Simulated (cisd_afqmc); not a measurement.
Input (AFQMC/CISD/cc-pVDZ; cisd_afqmc is a phaseless AFQMC code with CISD trial states that reads the integrals written by the unnamed code):

Unnamed-code input:
```python
import cisd_afqmc

open("ham.yaml", "w").write("""\
crystal:
  periodic: [false, false, false]
  atoms:
    - {symbol: C, position_ang: [0.04643351, -0.00419341, 0.52273870]}
    - {symbol: O, position_ang: [-0.05968898, 0.00539051, -0.67196603]}
    - {symbol: H, position_ang: [0.09105777, 0.93601796, 1.12797475]}
    - {symbol: H, position_ang: [0.10785302, -0.95398161, 1.11132129]}
basis:
  gaussian:
    orbitals: cc-pVDZ
magnetization: {spin_polarized: false}
correlation: {method: ccsd, electrons: outside_noble_gas, hamiltonian_folder: ham}
""")
rep = cisd_afqmc.dft("ham.yaml")
e_ccsd = rep["correlation"]["coupled_cluster"]["energy"]["hartree"]
out = cisd_afqmc.run("ham", e_ccsd, trial="CISD", walkers=2000, populations=1, threads=12, dt=0.005, steps=40, early=24, settle=10, least=100,
    cut=5e-5, rank_cut=2e-4, target=0.0004, seconds=1000, seed=4, memory=62639, gpu=True)
```

Output:

```
orbitals 36, occupied [6], factors 202 of 344, rank of the doubles 104 of 180
E(HF) = -113.876201
E(CCSD) on the cut factors = -114.208714, shift to the whole factors -0.000008
Energy of the trial state on the determinant = -114.208702
  tau behind 7.2 of longer steps, mean of the populations' last blocks
   2.0  -114.21800
   4.0  -114.21943
   6.0  -114.21980
   8.0  -114.21891
  10.0  -114.22025
  12.0  -114.21933
  14.0  -114.21821
  16.0  -114.21927
  18.0  -114.21962
  20.0  -114.22034
  22.0  -114.22061
blocks 100 (0 outliers left out), error by blocks joined: 1: 0.00015, 2: 0.00017, 4: 0.00021, 8: 0.00019
E(AFQMC/CISD) = -114.21958 +/- 0.00021
```
